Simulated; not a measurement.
Bulk modulus (GPa) of 23 elemental metals, computed with HSE06 (PAW) and with PBE0 (PAW). The set holds measured phases with no doubt noted on the run or the magnetic state but for the caveats below. 1 more of the class have both values but aren't in it, for one of these reasons: built or high-temperature cells, doubts on the run or the magnetic state, unlike cells, values of zero, layered or molecular crystals. Solids without a value at one level (not run, failed, or a magnetic order lost), or held back for tests, aren't counted.

All rows, in order of the shift (worked out from unrounded values):

```json
[
 {"solid": "fcc Sr", "HSE06": "11.5", "PBE0": "10.7", "shift (%)": "-7.1"},
 {"solid": "bcc Ta", "HSE06": "198", "PBE0": "185", "shift (%)": "-6.6"},
 {"solid": "fcc Pt", "HSE06": "277", "PBE0": "270", "shift (%)": "-2.3"},
 {"solid": "fcc Ag", "HSE06": "86.5", "PBE0": "85.7", "shift (%)": "-1.0"},
 {"solid": "bcc Li", "HSE06": "13.4", "PBE0": "13.3", "shift (%)": "-0.3"},
 {"solid": "bcc K", "HSE06": "3.47", "PBE0": "3.46", "shift (%)": "-0.3"},
 {"solid": "bcc Rb", "HSE06": "2.70", "PBE0": "2.70", "shift (%)": "-0.1"},
 {"solid": "bcc Mo", "HSE06": "293", "PBE0": "292", "shift (%)": "-0.1"},
 {"solid": "fcc Ir", "HSE06": "397", "PBE0": "397", "shift (%)": "+0.1"},
 {"solid": "bcc W", "HSE06": "335", "PBE0": "336", "shift (%)": "+0.2"},
 {"solid": "bcc Na", "HSE06": "7.53", "PBE0": "7.55", "shift (%)": "+0.3"},
 {"solid": "fcc Pd", "HSE06": "175", "PBE0": "176", "shift (%)": "+0.6"},
 {"solid": "fcc Al", "HSE06": "82.6", "PBE0": "83.2", "shift (%)": "+0.8"},
 {"solid": "fcc Au", "HSE06": "146", "PBE0": "148", "shift (%)": "+1.0"},
 {"solid": "bcc Cs", "HSE06": "1.92", "PBE0": "1.94", "shift (%)": "+1.0"},
 {"solid": "fcc Cu", "HSE06": "129", "PBE0": "130", "shift (%)": "+1.2"},
 {"solid": "fcc Rh", "HSE06": "291", "PBE0": "294", "shift (%)": "+1.3"},
 {"solid": "bcc V", "HSE06": "207", "PBE0": "211", "shift (%)": "+2.1"},
 {"solid": "bcc Fe", "HSE06": "166", "PBE0": "170", "shift (%)": "+2.1"},
 {"solid": "fcc Pb", "HSE06": "42.2", "PBE0": "43.5", "shift (%)": "+3.3"},
 {"solid": "fcc Ca", "HSE06": "17.3", "PBE0": "17.9", "shift (%)": "+3.8"},
 {"solid": "bcc Ba", "HSE06": "7.98", "PBE0": "8.45", "shift (%)": "+5.8"},
 {"solid": "bcc Nb", "HSE06": "180", "PBE0": "197", "shift (%)": "+9.5"}
]
```

The shift from HSE06 to PBE0 has a median of +0.6 %, and eight in ten lie between -2.0 % and +3.7 %; PBE0 is the larger in 15 of 23. Each level is at its own cell, so the shift holds the change of volume too. It also holds numerical scatter: for bcc V under PBE0, a fit of the energies gives 211 GPa and one of the pressures 208 GPa, a difference nearly as large as its shift. Convergence with the k-mesh isn't shown, and exact exchange converges slowly with it in metals, most of all the unscreened exchange of PBE0. So small shifts can't be told from zero, and the large ones of opposite sign in like metals (bcc Nb and bcc Ta, fcc Ca and fcc Sr) may be partly numerical.

The program's runs of these crystals have no spin polarisation, but for bcc Fe. Meta-GGA and hybrid levels favour moments, which can bear on fcc Pd, bcc Fe, bcc V, fcc Pt, fcc Rh.

Density-functional runs with spin start from parallel moments for bcc Fe.

Spin–orbit coupling is left out, also for the solids with elements from indium on (bcc Ta, fcc Pt, bcc Ba, bcc W, fcc Ir, bcc Cs, fcc Pb, fcc Au); its size isn't shown.

Each level is taken at its own relaxed cell. The program's density-functional and Hartree–Fock values are scalar-relativistic unless marked +SOC, with PAW data made under PBE.
